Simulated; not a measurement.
Born–Oppenheimer molecular dynamics of CH4 + H2 (7 atoms, charge 0, multiplicity 1). It goes on from the last frame of an earlier run, with new velocities.

The calculation used an electronic-structure code, RKS B3LYP/6-31G*.

```json
{
  "ensemble": "NVE (velocity Verlet)",
  "time step": "0.25 fs",
  "steps asked": "266",
  "starting velocities drawn for": "400 K",
  "seed": "337056"
}
```

First frame:

```xyz
7
Properties=species:S:1:pos:R:3
C -0.084 0.114 -1.222
H -0.156 -0.552 -2.134
H 0.038 -0.548 -0.336
H -0.965 0.740 -1.157
H 0.711 0.844 -1.325
H 0.179 -0.982 3.459
H 0.231 -1.104 2.694
```

(1) What does the run give?

(2) What happens to the structure?

(3) How do temperature and energy run in time?

Answers

(1) The run went to its last step.

```
steps done                                               : 266
time covered                                             : 66.5 fs
mean temperature over the second half                    : 344 K
spread of the potential energy over the second half      : 5.1 meV per atom
mean potential energy of the second half above the start : 5.2 meV per atom
```

The conserved energy stayed within 0.099 meV per atom of its start (net change 0.031 meV per atom), so the integration is sound. A run of 0.067 ps of so small a system gives no equilibrium averages.

(2) The same pairs are bonded in the first frame and the last. Pairs count as bonded within 1.25 times the sum of covalent radii (0.12 Å more for H–H). The details hang on the random start.

(3) 
```
time (fs)  T (K)  potential energy less start (eV)  conserved less start (meV/atom)
      0.0    400                             0.000                             0.00
      2.0    243                             0.102                             0.08
      4.0    387                             0.008                             0.00
      6.0    397                             0.002                             0.03
      8.0    311                             0.058                             0.05
     10.0    358                             0.027                             0.04
     12.0    348                             0.034                             0.01
     14.0    261                             0.090                             0.07
     16.0    438                            -0.025                            -0.01
     18.0    326                             0.048                             0.07
     20.0    327                             0.047                             0.04
     22.0    376                             0.016                             0.02
     24.0    311                             0.058                             0.04
     26.0    349                             0.033                             0.04
     28.0    409                            -0.006                             0.01
     30.0    277                             0.080                             0.07
     32.0    351                             0.032                             0.02
     34.0    365                             0.023                             0.02
     36.0    308                             0.060                             0.06
     38.0    411                            -0.007                             0.01
     40.0    323                             0.050                             0.05
     42.0    293                             0.070                             0.04
     44.0    366                             0.022                             0.03
     46.0    384                             0.010                             0.02
     48.0    341                             0.039                             0.07
     50.0    415                            -0.010                            -0.01
     52.0    226                             0.113                             0.09
     54.0    329                             0.046                             0.02
     56.0    389                             0.007                             0.03
     58.0    358                             0.028                             0.05
     60.0    403                            -0.001                             0.02
     62.0    327                             0.047                             0.03
     64.0    244                             0.101                             0.06
     66.0    380                             0.013                             0.03
```

Run time: 2.4 min on 1 thread of Intel(R) Xeon(R) Platinum 8375C CPU @ 2.90GHz (Ice Lake) (shared host), peak memory 0.093 GiB.
